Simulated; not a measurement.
## Redistribution: C4H9NO + C4H10O → C4H8O2 + C4H11N

Species: C4H9NO (butyramide) `CCCC(N)=O`, singlet; C4H10O (tert-butanol) `CC(C)(C)O`, singlet; C4H8O2 (butyric acid) `CCCC(=O)O`, singlet; C4H11N (tert-butylamine) `CC(C)(C)N`, singlet. The partners trade NH2 for OH; both sit on C, so the bond types are kept.

Shapes, held fixed at every level: PBE0-D4/def2-TZVP. Flexible molecules stand in one conformer, not always the lowest. Programs: an electronic-structure code. Electronic energies: no zero-point or thermal term.

```tsv
level	kind	ΔE (kJ/mol)	less CCSD(T)/CBS estimate
HF/def2-TZVPP	Hartree–Fock	+2.4	+6.8
PBE-D4/def2-TZVPP	GGA	+0.2	+4.6
r2SCAN-D4/def2-TZVPP	meta-GGA	+1.3	+5.7
PBE0-D4/def2-TZVPP	global hybrid	0.0	+4.4
wB97M-V/def2-TZVPP	range-separated hybrid	-2.5	+1.9
MP2/def2-TZVPP	perturbation theory	-7.9	-3.5
CCSD(T)/CBS estimate	coupled cluster or CI	-4.4	0.0
```

The highest level, CCSD(T)/CBS estimate, gives ΔE = -4.4 kJ/mol; the levels span -7.9 to +2.4. They disagree on the sign: 4 of 7 are positive. The column of differences is taken from that level and isn't an error. No measured value is set beside it here. The CBS estimate extrapolates MP2 from def2-TZVPP and def2-QZVPP and adds CCSD(T) − MP2 in the triple-zeta set, cores frozen.

Time and hardware: 22 of the runs behind this (inputs of 14 to 16 atoms) needed 2.3 s to 17 min of wall time each (median 5.4 s), on 2 to 4 threads of AMD EPYC 7R13 or Arm Neoverse V1 (where recorded), plus one NVIDIA H100 GPU for 11 of the runs. Some hosts and some GPUs were shared, and the program was a development build.
